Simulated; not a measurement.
This script for an active-space calculation of BCl2 (charge +1), SMILES Cl[B+]Cl with the DFT code, driven from Python holds a mistake.

The script, `cas.py`:
```python
# -*- coding: utf-8 -*-
'''Static correlation in BCl2(+): natural occupations of an active space.'''

import logging
import sys

import dft

logging.basicConfig(stream=sys.stdout, format='%(levelname)s:%(name)s:%(message)s')
log = logging.getLogger('run')
log.setLevel(logging.INFO)

GEOMETRY = '''
Cl   -1.23838    0.76648   -0.59130
B     0.00074    0.00136    0.00055
Cl    1.23764   -0.76784    0.59074
'''

bcl2 = dft.Crystal.molecule()
for line in GEOMETRY.strip().splitlines():
    symbol, *xyz = line.split()
    bcl2 = bcl2.atom(symbol, [float(v) for v in xyz])

base = (
    bcl2.calculation()
    .basis(gaussian='6-31G*')
    .charge(1)
    .kpoints(2, 2, 2)
    .correlation(active_electrons=2, active_orbitals=2)
)
for method in [None]:
    r = (base if method is None else base.correlation(method)).run(threads=1).report
    space = r['configurations']
    state = space['states'][0]
    print(method or 'casscf', f'total {r["free_energy_ev"] / 27.211386246:.6f} Ha, active-space state {state["energy"]["hartree"]:.6f} Ha, mean field {r["reference_energy_ev"] / 27.211386246:.6f} Ha')
    print('  determinants', state['n_determinants'], ' natural occupations', [round(n, 3) for n in space['natural_occupations']])
```

```console
$ python cas.py
Traceback (most recent call last):
  File "cas.py", line 32, in <module>
    r = (base if method is None else base.correlation(method)).run(threads=1).report
        ~~~~~~~~~~~~~~~~~~~~~~~~~~~~~~~~~~~~~~~~~~~~~~~~~~~~~~~~~~^^^^^^^^^^^
  ...
dft.RefusalError: invalid value for `basis.gaussian`: such a run doesn't read kpoints; remove what it names
```
(Library frames cut from the traceback.)

What is wrong, and how is it mended?

The fault: a molecule in a Gaussian basis takes no k-points. The change:

```diff
--- before
+++ after
@@ -27,3 +27,2 @@
     .charge(1)
-    .kpoints(2, 2, 2)
     .correlation(active_electrons=2, active_orbitals=2)
```

The mended script runs so:

`python cas.py` gives:
```text
casscf total -943.404262 Ha, active-space state -943.404262 Ha, mean field -943.394512 Ha
  determinants 4  natural occupations [1.986, 0.014]
```

Total energies depend on the basis set; only differences at equal settings carry meaning. The geometry is a force-field or estimated start, not a minimum of this method, and the basis set is short of its limit. The active space starts as a window about the frontier orbitals and is then optimised, not chosen by chemistry. Finished in 2.3 s on 1 thread of Arm Neoverse V2, with other jobs on the host, peak memory 0.16 GiB.
